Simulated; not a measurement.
Job for the program: R-r2SCAN/def2-TZVPPD on SiH4 (SMILES [SiH4]) with ghost functions. Files ending in .json are basis or fitting sets from the Basis Set Exchange.

Input:
```yaml
crystal:
  periodic: [false, false, false]
  atoms:
    - {symbol: Si, position_ang: [0.16149130, 0.13117094, 0.03924316]}
    - {symbol: H, position_ang: [-1.16059427, 0.47776791, 0.60672008]}
    - {symbol: H, position_ang: [1.15143419, 1.17778745, 0.36702817]}
    - {symbol: H, position_ang: [0.03266934, 0.02505831, -1.43417435]}
    - {symbol: H, position_ang: [0.60231439, -1.17765768, 0.57120317]}
basis:
  gaussian:
    orbitals: def2-TZVPPD.json
    ghost_atoms:
      - {symbol: C, position_ang: [-0.49279672, -0.72917343, 3.67973502]}
      - {symbol: F, position_ang: [0.34653352, 0.26373972, 3.18173847]}
      - {symbol: H, position_ang: [-0.10355472, -1.70051019, 3.37401466]}
      - {symbol: H, position_ang: [-0.51232778, -0.65326777, 4.76715204]}
      - {symbol: H, position_ang: [-1.49214756, -0.57821938, 3.27099969]}
hamiltonian:
  xc: {name: r2SCAN}
scf: {lower_state_search: off}
```

It printed:

```
WARN dft: RAYON_NUM_THREADS=1 ignored (pool sized by the plan → 1); use --threads N
Functional definition: r2SCAN
these checks for a lower state are left out or cut short: stability, starts, cluster_reference, orbital_swaps, neighbouring_geometries, increment
integrals: 0.14 GiB planned
1045 factors; their error is unknown
mean field: 1.08 GiB planned
mean field evaluation 1: about -7941.2582 eV, gradient 1.2e1 eV
mean field evaluation 2: about -7941.6589 eV, gradient 6.2e0 eV
mean field evaluation 4: about -7941.7758 eV, gradient 8.6e-2 eV
mean field evaluation 8: about -7941.7594 eV, gradient 3.0e-3 eV
mean field -7941.75944681 eV, -291.8542765525 hartree, gradient 4.2e-6 eV, S^2 0.000000; 0 other end points of the search recorded, 0 dependent functions left out
reference -7941.75945865 eV, -291.8542769874 hartree; 9, 9 occupied and 235, 235 virtual orbitals, 1045 factors
Total energy: -7941.75945865 eV, -291.8542769874 hartree
Checks for a lower state left out: stability, starts, cluster_reference, orbital_swaps, neighbouring_geometries, increment
```

The calculation finished and met its thresholds.

Cost: very roughly 2.4 core-seconds.
